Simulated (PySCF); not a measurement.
# triplet C3H6O: levels of theory compared

We compute a comparison of 6 runs (UHF/STO-3G, UHF/3-21G, UB3LYP/6-31G*, U-wB97M-V/cc-pVDZ, UCAM-B3LYP/cc-pVDZ, USCS-MP2/cc-pVDZ) of triplet C3H6O. 

The calculation is run with PySCF 2.14.0.

2 further runs of the same task are left out: 2 set aside as unsound or not needed.

## (1) Starting point

C3H6O: 10 atoms, total charge 0, spin state triplet. As SMILES of the parent species, `C=CCO`. The shape is that of a PBE0-D4/def2-TZVP optimisation. That shape belongs to the parent species and isn't relaxed for this state.

Bond lengths: C1–C2 1.326 Å, C2–C3 1.492 Å, C3–O4 1.415 Å, C1–H5 1.086 Å, C1–H6 1.084 Å, C2–H7 1.088 Å, C3–H8 1.099 Å, C3–H9 1.094 Å, O4–H10 0.961 Å. Some angles: C1–C2–C3 124.1°, C2–C3–O4 112.1°, C1–C2–H7 120.2°, C3–C2–H7 115.7°, C2–C1–H5 121.2°, C2–C1–H6 121.9°, C2–C3–H8 109.9°, C2–C3–H9 110.3°, O4–C3–H8 111.5°, O4–C3–H9 105.3°.

## (2) The energy at UHF/STO-3G (run 1)

Contents of calc.py:

```python
from pyscf import gto

mol = gto.Mole()
mol.atom = [
    ('C', (-1.094380, 0.947500, 0.566230)),
    ('C', (0.141810, 0.497060, 0.404200)),
    ('C', (0.475240, -0.869750, -0.092820)),
    ('O', (1.288940, -0.832690, -1.250210)),
    ('H', (-1.954550, 0.320230, 0.350790)),
    ('H', (-1.295520, 1.949720, 0.926710)),
    ('H', (0.991940, 1.141760, 0.617410)),
    ('H', (-0.447940, -1.439200, -0.267630)),
    ('H', (1.060330, -1.413160, 0.654980)),
    ('H', (0.834130, -0.301460, -1.909630)),
]
mol.charge = 0
mol.basis = 'sto-3g'
mol.spin = 2
mol.max_memory = 1860
mol.verbose = 3
mol.build()

calc0 = mol.UHF()
calc0.conv_tol = 1e-10
calc0.kernel()
if not calc0.converged:
    calc0 = calc0.newton().run(calc0.mo_coeff, calc0.mo_occ)

etot = calc0.e_tot
print('E = %.10f Eh' % etot)
```

The run is started by

```bash
$ OMP_NUM_THREADS=1 python calc.py
```

What it wrote:

```text
WARN: HOMO 0.160545513935951 >= LUMO -0.216488329050768

converged SCF energy = -189.35017669722  <S^2> = 2.0227996  2S+1 = 3.0151614
E = -189.3501766972 Eh
```

Wall time 0.79 s (1 thread of Arm Neoverse V2, shared host); peak memory 0.12 GiB.

## (3) The energy at UHF/3-21G (run 2)

Contents of input.py:

```python
from pyscf import gto, scf

mol = gto.M(
    atom=[
    ('C', (-1.094380, 0.947500, 0.566230)),
    ('C', (0.141810, 0.497060, 0.404200)),
    ('C', (0.475240, -0.869750, -0.092820)),
    ('O', (1.288940, -0.832690, -1.250210)),
    ('H', (-1.954550, 0.320230, 0.350790)),
    ('H', (-1.295520, 1.949720, 0.926710)),
    ('H', (0.991940, 1.141760, 0.617410)),
    ('H', (-0.447940, -1.439200, -0.267630)),
    ('H', (1.060330, -1.413160, 0.654980)),
    ('H', (0.834130, -0.301460, -1.909630)),
],
    max_memory=1860,
    verbose=3,
    basis='3-21g',
    charge=0,
    spin=2,
)

calc0 = scf.UHF(mol)
calc0.conv_tol = 1e-10
calc0.kernel()
if not calc0.converged:
    calc0 = calc0.newton().run(calc0.mo_coeff, calc0.mo_occ)

e_tot = calc0.e_tot
print('E(%s) = %.9f' % ('HF', e_tot))
```

The run is started by

```bash
$ OMP_NUM_THREADS=1 python input.py
```

What it wrote:

```text
WARN: HOMO 0.0526988138509452 >= LUMO -0.273729489412156

converged SCF energy = -190.717830241372  <S^2> = 2.0208649  2S+1 = 3.0138778
E(HF) = -190.717830241
```

Wall time 0.74 s (1 thread of Arm Neoverse V2, shared host); peak memory 0.1 GiB.

Runs 3 to 5 aren't shown in full; the table further down has their settings and results.

## (4) The energy at USCS-MP2/cc-pVDZ (run 6)

Contents of calc.py:

```python
from pyscf import gto, scf, mp

mol = gto.M(
    atom='''
C       -1.094380       0.947500       0.566230
C        0.141810       0.497060       0.404200
C        0.475240      -0.869750      -0.092820
O        1.288940      -0.832690      -1.250210
H       -1.954550       0.320230       0.350790
H       -1.295520       1.949720       0.926710
H        0.991940       1.141760       0.617410
H       -0.447940      -1.439200      -0.267630
H        1.060330      -1.413160       0.654980
H        0.834130      -0.301460      -1.909630
''',
    spin=2,
    max_memory=1860,
    basis='cc-pvdz',
    verbose=3,
)

myscf = scf.UHF(mol)
myscf.conv_tol = 1e-10
myscf.kernel()
if not myscf.converged:
    myscf = myscf.newton().run(myscf.mo_coeff, myscf.mo_occ)

pt = mp.MP2(myscf, frozen=4).run()
energy = myscf.e_tot + 1.2 * pt.e_corr_os + pt.e_corr_ss / 3
print('E(%s) = %.9f' % ('SCS-MP2', energy))
```

The run is started by

```bash
$ OMP_NUM_THREADS=1 python calc.py
```

What it wrote:

```text
WARN: HOMO 0.0421243189355986 >= LUMO -0.276020120920411

converged SCF energy = -191.807612813844  <S^2> = 2.0204956  2S+1 = 3.0136327
E(UMP2) = -192.358921193762  E_corr = -0.551308379918204
E(SCS-UMP2) = -192.352127474716  E_corr = -0.544514660871927
E(SCS-MP2) = -192.352127475
```

It took 3.3 s on 1 thread of Arm Neoverse V2, shared host; peak memory 0.21 GiB.

## (5) All runs side by side

```
run                                level  integration grid  nlc grid  energy (Eh)  dipole moment (D) of the reference  HOMO energy (eV)  LUMO energy (eV)  wall time
  1                           UHF/STO-3G                 –         –  -189.350177                                1.51             -5.34              4.70     0.79 s
  2                            UHF/3-21G                 –         –  -190.717830                                2.08             -6.66              1.17     0.74 s
  3  UB3LYP/6-31G* (spherical functions)                 5         –  -192.940401                                1.52             -2.76                 –       32 s
  4                    U-wB97M-V/cc-pVDZ                 5         1  -192.859229                                1.43             -5.25             -2.00    3.2 min
  5                   UCAM-B3LYP/cc-pVDZ                 5         –  -192.858631                                1.44             -4.54             -2.95       56 s
  6                     USCS-MP2/cc-pVDZ                 –         –  -192.352127                                1.73             -6.54              1.08      3.3 s
```

## (6) Summary of results

```
                                                         quantity          value
                                              run 6: total energy  -192.35213 Eh
                      run 6: dipole moment (Hartree–Fock density)         1.73 D
run 6: HOMO energy (Hartree–Fock orbitals) (highest over α and β)       -6.54 eV
 run 6: LUMO energy (Hartree–Fock orbitals) (lowest over α and β)        1.08 eV
               run 6: correlation energy (4 core orbitals frozen)     -544.5 mEh
                         run 6: ⟨S²⟩ of the reference determinant          2.020
```

Over runs 1, 2, 3, 4, 5 the dipole moment (its size) runs from 1.43 D (U-wB97M-V/cc-pVDZ) to 2.08 D (UHF/3-21G). The two ends differ in method and basis. Totals of different functionals can't be ranked against each other. In run 1 the basis is minimal, so the values are rough. All runs together took 4.7 min, the longest 3.2 min.
